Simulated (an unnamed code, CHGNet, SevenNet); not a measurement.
Candidate structures of BN, relaxed level by level: cubic BN; hexagonal BN; wurtzite BN (high-pressure phase). Levels: the machine-learned potential CHGNet-r²SCAN (trained on r²SCAN data), the machine-learned potential SevenNet-l3i5 (trained on PBE and PBE+U data), PBE (unnamed code, PAW), r²SCAN in the unnamed code (PAW).

Task: Rank the structures in energy at 0 K, level by level.

Result: Lowest: CHGNet-r²SCAN, hexagonal BN; SevenNet-l3i5, hexagonal BN; PBE, hexagonal BN; r²SCAN, hexagonal BN. Energies above the lowest of these candidates, meV/atom:

```tsv
structure	CHGNet-r²SCAN	SevenNet-l3i5	PBE	r²SCAN
hexagonal BN	0	0	0	0
cubic BN	49	75	77	59
wurtzite BN (high-pressure phase)	69	93	94	78
```

All these levels agree on the lowest structure.

Started from a measured cell: hexagonal BN; wurtzite BN (high-pressure phase); cubic BN.

Static-lattice energies; other structures than these can lie lower.

Note: under PBE and SevenNet-l3i5 the layers of hexagonal BN move far apart (c = 8.5 and 8.2 Å, against 6.66 Å in the measured cell). PBE and r²SCAN were run without a dispersion term, which would favour the dense cubic and wurtzite forms over the layered one, so the order of hexagonal and cubic BN here isn't settled by these levels' agreement.

Machine-learned potentials (CHGNet-r²SCAN, SevenNet-l3i5) are trained on DFT data: a solid inside that data is no test of them.
